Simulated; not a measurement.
System: H2Si, triplet (an excited state: the ground state is a singlet): symmetric bend, bond length relaxed. Scanned: H-Si-H angle. Other coordinates (Si-H bond length) were minimised at PBE0/def2-TZVP.

Method: full CI/def2-TZVP, frozen core run with an electronic-structure code.

Scanned values (°): 171.83, 163.82, 154.91, 149.69, 141.39, 130.80, 123.31, 117, 107.94, 98.18, 91.89, 82.58, 76.43, 68.78.

Q: Describe the profile: where are the wells and the tops?

A: Lower than their neighbours: 117° (0.0 kcal/mol). Higher than their neighbours: 171.83° (22.3 kcal/mol, end of the scan), 68.78° (32.4 kcal/mol, end of the scan). The whole profile spans 32.4 kcal/mol.

The scan ran from 180.0 to 60.0; beyond the range shown the relaxed coordinates jump or full CI changes its symmetry label.
